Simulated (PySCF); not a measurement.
A species of formula C3H7P has this rotational fingerprint, computed with PBE0-D3(BJ)/def2-SVP geometry optimisation, gas phase in PySCF 2.14.0:

```
Rotational constants : A = 20713, B = 2550, C = 2534 MHz
Dipole components    : |μa| = 1.66 D, |μb| = 0.40 D, |μc| = 0.01 D
Inertial defect      : -23.14 u·Å²
κ                    : -1.00
```

Question: Which candidate fits, each taken in the one conformer that was computed?
A. `[H]/[P:4]=[CH:3]\[CH2:2][CH3:1]` with C1–C2–C3–P4 119°
B. `[CH2:1]=[CH:2][PH:3][CH3:4]` with C1–C2–P3–C4 118°
C. `CP1CC1`

Answer: A. It is [H]/P=C\CC, a near-prolate asymmetric top, point group C1. The candidates at the same level (rigid rotor, commonest isotopes):

```
    SMILES  A (MHz)  B (MHz)  C (MHz)  μa (D)  μb (D)  μc (D)  Δ (u·Å²)  point group                        rotor
    CP1CC1    10448     4795     4560    0.02    1.27    0.02    -42.93            –  near-prolate asymmetric top
     C=CPC    13172     3391     3043    0.01    1.10    0.44    -21.32           C1  near-prolate asymmetric top
[H]/P=C\CC    20713     2550     2534    1.66    0.40    0.01    -23.14           C1  near-prolate asymmetric top
```

`C=CPC` has A 36 % too low; `CP1CC1` has B 88 % too high. No structure here is proved a minimum.

Time and hardware: 3 timed runs behind this (PBE0-D3(BJ)/def2-SVP geometry optimisation; inputs of 11 atoms) took 16 to 22 s of wall time each, on one thread of Arm Neoverse N1 or Arm Neoverse V1. The hosts were shared with other jobs, which can slow a run.
